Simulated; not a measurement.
The input, for the program:

```yaml
crystal:
  periodic: [false, false, false]
  atoms:
    - {symbol: P, position_ang: [0.000000, 0.000000, 0.000000]}
    - {symbol: Ga, position_ang: [0.000000, 0.000000, 2.129300]}
basis:
  gaussian: {orbitals: aug-cc-pVDZ}
total_charge: -1
magnetization: {spin_polarized: false, initial_magnetization: 3}
hamiltonian: {xc: {name: PBE}}
correlation: {method: ccsd, electrons: valence}
scf: {lower_state_search: full}
```

```sh
$ dft run in.yaml --threads 1 --pin off --events-out ev --progress --plain --max-ram 2393MiB
```

Roughly how long does this take on 1 thread of Arm Neoverse V2, shared host, and how much host memory?

35 s wall and 0.19 GiB.

```
690 factors; integrals over basis functions are off by at most 5.3e-4 eV
mean field evaluation 1: about -61649.9169 eV, gradient 1.8e1 eV
mean field evaluation 2: about -61649.9108 eV, gradient 1.8e1 eV
mean field evaluation 4: about -61651.6448 eV, gradient 7.9e0 eV
mean field evaluation 8: about -61651.6817 eV, gradient 2.3e0 eV
mean field evaluation 16: about -61651.9483 eV, gradient 9.8e-2 eV
mean field evaluation 32: about -61651.7188 eV, gradient 7.2e-7 eV
mean field evaluation 64: about -61651.7234 eV, gradient 2.1e-2 eV
mean field evaluation 96: about -61651.7188 eV, gradient 4.1e-7 eV
mean field evaluation 128: about -61651.9601 eV, gradient 9.2e-2 eV
mean field evaluation 160: about -61651.0698 eV, gradient 4.5e0 eV
...
cycle   4  -5.88585388 eV  change   -4.8e-4 eV  update   1.2e-2
cycle   5  -5.88906997 eV  change   -3.2e-3 eV  update   6.8e-3
cycle   6  -5.88794688 eV  change    1.1e-3 eV  update   3.1e-3
cycle   7  -5.88924338 eV  change   -1.3e-3 eV  update   1.5e-3
cycle   8  -5.88961775 eV  change   -3.7e-4 eV  update   9.0e-4
cycle   9  -5.88965645 eV  change   -3.9e-5 eV  update   4.8e-4
cycle  10  -5.88975848 eV  change   -1.0e-4 eV  update   2.0e-4
cycle  11  -5.88978805 eV  change   -3.0e-5 eV  update   8.0e-5
cycle  12  -5.88977876 eV  change    9.3e-6 eV  update   3.6e-5
cycle  13  -5.88979778 eV  change   -1.9e-5 eV  update   1.5e-5
Total energy: -61609.02009536 eV, -2264.0897284109 hartree
```
